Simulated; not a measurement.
System: 1T (CdI2-type) TaSe₂ (undistorted form, which takes a superstructure on cooling). Method: r²SCAN-D4 (PAW).

Settings: plane-wave cutoff 560 eV, 18×18×10 k mesh (along the axes of the cell as run), Fermi–Dirac smearing 0.05 eV, scalar-relativistic PAW data made under PBE.

Cell (relaxed at this level):

```cif
data_Se2Ta
_chemical_formula_sum 'Ta1 Se2'
_space_group_name_H-M_alt 'P 1'
_space_group_IT_number 1
_cell_length_a 3.49275
_cell_length_b 3.49275
_cell_length_c 6.38599
_cell_angle_alpha 90.000
_cell_angle_beta 90.000
_cell_angle_gamma 120.000
loop_
_space_group_symop_operation_xyz
  'x, y, z'
loop_
_atom_site_label
_atom_site_type_symbol
_atom_site_fract_x
_atom_site_fract_y
_atom_site_fract_z
_atom_site_occupancy
Ta1 Ta 0.00000 0.00000 0.00000 1
Se1 Se 0.33333 0.66667 0.25545 1
Se2 Se 0.66667 0.33333 0.74455 1
```

### Question
Predict the bulk modulus and pressure derivative B′ of the bulk modulus.

### Answer

- bulk modulus: 29.3 GPa
- pressure derivative B′ of the bulk modulus: 12.4

The run finds no gap.

Note: the relaxation could not lower the start's symmetry, so the cell can be a saddle point above a distorted one; the bulk modulus comes from volumes at which shape and atoms were relaxed.

Spin–orbit coupling is not included; it can open a gap where bands touch, and shift volumes and moduli.

The computed numbers hold no vibrational or temperature effects.

It cost around 40 core-minutes (rough) of CPU time.
